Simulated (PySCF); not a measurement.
Numbering as in the mapped SMILES `[CH3:1][n:2]1[cH:3][cH:4][cH:5][cH:6]1` (H(Xn): hydrogen on atom n).

GIAO PBE0/pcSseg-1 shifts (PySCF, gas phase, non-relativistic, equivalent atoms averaged), each against references optimised in the same way as the molecule (TMS, NH3).

On the GFN2-xTB geometry: C3/C6 123.8, C4/C5 114.5, C1 36.8, N2 173.0, H(C3)/H(C6) 6.54, H(C4)/H(C5) 6.35, H(C1) 3.75 ppm.

Problem. What changes on the PBE0-D3(BJ)/def2-SVP geometry?

Solution. 
```
      atoms  δ (ppm)  change
      C3/C6    124.4    +0.6
      C4/C5    114.5    +0.0
         C1     36.1    -0.7
         N2    175.2    +2.2
H(C3)/H(C6)     6.48   -0.06
H(C4)/H(C5)     6.25   -0.10
      H(C1)     3.50   -0.25
```

Bonds between heavy atoms that differ most (equivalent bonds averaged): C4–C5 1.407 → 1.420 Å, C3–C4 1.368 → 1.379 Å, N2–C3 1.358 → 1.368 Å, C1–N2 1.434 → 1.439 Å. Mean change of bonds to hydrogen: C–H +0.013 Å.

Of two timed runs behind this (PBE0/pcSseg-1 NMR shielding; inputs of 13 atoms), the shorter took 12 s of wall time and the longer 16 s, on one thread (processor not recorded).
